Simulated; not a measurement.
System: dimethylsilane, C₂H₈Si (charge 0, singlet). 
Coordinates optimised at B3LYP-D3(BJ)/def2-TZVP:
```xyz
11

Si     0.0842     0.5358     0.0835
C     -1.6066    -0.2779     0.0432
C      1.4496    -0.7206    -0.1988
H      0.1538     1.5883    -0.9636
H      0.2845     1.1995     1.3982
H     -1.7855    -0.7568    -0.9220
H     -1.6892    -1.0432     0.8180
H     -2.4007     0.4529     0.2074
H      1.4315    -1.4952     0.5709
H      1.3352    -1.2088    -1.1691
H      2.4330    -0.2473    -0.1754
```


Wanted: enthalpy of formation at 298 K (from the atomisation energy, B3LYP-D3(BJ)/def2-TZVP harmonic zero-point and thermal terms from the program, and the atoms' enthalpies of formation in the G2/97 table, which holds older values for B and Si; no spin-orbit terms, and no core term in the frozen-core levels), in eV. Cores are frozen in the correlated levels unless marked. UHF or UKS for open shells. No spin-orbit coupling. Non-relativistic. The coupled-cluster limit lacks core correlation, which all-electron functionals hold. Basis-set limits of correlation are two-point, X^-3; Hartree-Fock from the larger set (for Q and 5 zeta extrapolated as (X+1)exp(-9√X)).

```csv
level,program,enthalpy of formation at 298 K (eV)
revPBE-D3(BJ)/def2-TZVPD,unnamed code + dftd3,-0.27
PBE0/6-31G*,unnamed code,-0.60
LC-wPBE/def2-TZVPD,unnamed code,-0.66
B2PLYP-D3(BJ)/def2-TZVPD,unnamed code + dftd3,-0.51
CCSD/aug-cc-pV(T+d)Z,unnamed code,0.07
"CCSD(T)/CBS(aug-cc-pV(T+d)Z,aug-cc-pV(Q+d)Z)",unnamed code,-0.95
"CCSD(T)/CBS(cc-pV(Q+d)Z,cc-pV(5+d)Z)",unnamed code,-0.92
```
